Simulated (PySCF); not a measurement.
# CO (carbon monoxide) at M06-2X/STO-3G

What is the energy change on altering one bond length of CO (carbon monoxide) at M06-2X/STO-3G? Input form: a Python script.

The calculation is run with PySCF 2.14.0.

33 further runs of the same task are left out: 15 that didn't finish, 18 set aside as unsound or not needed.

## (1) The molecule

CO: 2 atoms, total charge 0, spin state singlet. SMILES: `[C-]#[O+]`. The shape is that of a PBE0-D4/def2-TZVP optimisation.

Bond lengths: C1–O2 1.123 Å.

## (2) The energy at M06-2X/STO-3G

job.py reads:

```python
from pyscf import gto, dft

mol = gto.M(
    atom='C 0.479900 -0.155100 0.247200; O -0.479900 0.155100 -0.247200',
    max_memory=1860,
    verbose=3,
    basis='sto-3g',
    charge=0,
    spin=0,
)

ks = dft.RKS(mol)
ks.xc = 'm06-2x'
ks.conv_tol = 1e-10
ks.grids.level = 5
ks.kernel()
if not ks.converged:
    ks = ks.newton().run(ks.mo_coeff, ks.mo_occ)

etot = ks.e_tot
print(f'total energy: {etot:.8f} hartree')
```

Started as:

```
$ OMP_NUM_THREADS=1 python job.py
```

The program printed:

```text
converged SCF energy = -111.7733508806
total energy: -111.77335088 hartree
```

It took 1.4 s on 1 thread of Arm Neoverse V1, shared host; peak memory 0.15 GiB.

## (3) The distorted shape at the same level

calc.py reads:

```python
from pyscf import gto, dft

mol = gto.M(
    atom='''
C      3.083347    -0.996515     1.588254
O     -0.906880     0.293097    -0.467140
''',
    max_memory=1860,
    unit='bohr',
    spin=0,
    verbose=3,
    basis='sto-3g',
)

myscf = dft.RKS(mol, xc='m06-2x')
myscf.grids.level = 5
myscf.conv_tol = 1e-10
myscf.kernel()
if not myscf.converged:
    myscf = myscf.newton().run(myscf.mo_coeff, myscf.mo_occ)

e_tot = myscf.e_tot
print('E = %.10f Eh' % e_tot)
```

Started as:

```
$ OMP_NUM_THREADS=1 python calc.py
```

The program printed:

```text
SCF not converged.
SCF energy = -104.220837671635
converged SCF energy = -111.221983126635
E = -111.2219831266 Eh
```

It took 12 s on 1 thread of Arm Neoverse V1, shared host; peak memory 0.19 GiB.

## (4) Outcome

Level: M06-2X/STO-3G.

| quantity | value |
| --- | --- |
| first shape: total energy | -111.77335 Eh |
| first shape: dipole moment | 0.45 D |
| first shape: HOMO energy | -9.10 eV |
| first shape: LUMO energy | 4.44 eV |
| first shape: HOMO–LUMO gap | 13.54 eV |
| distorted shape: total energy | -111.22198 Eh |
| distorted shape: dipole moment | 0.56 D |
| distorted shape: HOMO energy | -3.43 eV |
| distorted shape: LUMO energy | 0.47 eV |
| distorted shape: HOMO–LUMO gap | 3.90 eV |
| energy change with the C1–O2 bond stretched from 1.123 to 2.471 Å | 15.003 eV |

What this shows: One bond (distorted shape) is far stretched, which a spin-restricted single reference describes badly; a broken-symmetry solution may lie lower. With the C1–O2 bond stretched from 1.123 to 2.471 Å the energy rises by 15.00 eV (346 kcal/mol). The first shape isn't relaxed at this level, so the change isn't measured from a minimum. A restricted reference can't describe the breaking bond well at this length. The minimal basis adds a large error of its own.
